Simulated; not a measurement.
One change: `CC(O)O` becomes `OC(O)F`.

PBE0-D4/def2-TZVP geometries, multiplicity 1. Each molecule was computed in one conformer, which needn't be the lowest.

```
                                          property  `CC(O)O`
    zero-point energy (PBE0-D4/def2-TZVP) / kJ/mol     224.0
size of the dipole moment (ωB97M-V/def2-TZVPP) / D      0.20
    size of the dipole moment (PBE/def2-TZVPP) / D      0.19
               HOMO energy (B3LYP/def2-TZVPP) / eV     -7.89
              HOMO–LUMO gap (PBE0/def2-TZVPP) / eV      9.22
               HOMO–LUMO gap (PBE/def2-TZVPP) / eV      6.64
```

(1) Give the same properties after the change, and the shifts. (An estimate is asked.)

## Answers

(1) The program gave:
| property | `OC(O)F` | shift |
| --- | --- | --- |
| zero-point energy (PBE0-D4/def2-TZVP) / kJ/mol | 130.7 | -93.3 |
| size of the dipole moment (ωB97M-V/def2-TZVPP) / D | 2.13 | 1.93 |
| size of the dipole moment (PBE/def2-TZVPP) / D | 2.05 | 1.86 |
| HOMO energy (B3LYP/def2-TZVPP) / eV | -8.81 | -0.92 |
| HOMO–LUMO gap (PBE0/def2-TZVPP) / eV | 9.99 | 0.77 |
| HOMO–LUMO gap (PBE/def2-TZVPP) / eV | 7.30 | 0.66 |

With PBE0 the HOMO falls by 0.93 eV and the LUMO falls by 0.16 eV, so the gap widens by about 0.77 eV. PBE moves the HOMO by -0.83 eV and ωB97M-V by -0.94 eV. The zero-point energy changes by -93.3 kJ/mol with -9 modes. Dipoles are sizes alone; their direction can turn.

B3LYP here is the variant with VWN-RPA as its local correlation; programs differ in this.

Positive LUMOs are unbound, so they and the gaps depend on the basis.

Wall times of runs on species here (7 to 10 atoms): PBE0-D4/def2-TZVPP single point (2 runs), 2.1 to 3.2 s each; B97M-V/def2-TZVPP single point (2 runs), 7 to 10 s each; wB97M-V/def2-TZVPP single point (2 runs), 7.5 to 12 s each; PBE0-D4/def2-TZVP relaxation (2 runs), 15 to 18 s each; PBE0-D4/def2-TZVP vibrational analysis (2 runs), 60 s to 2 min each. They ran on 2 threads of Arm Neoverse V1. The hosts were shared with other jobs. The program was a development build.
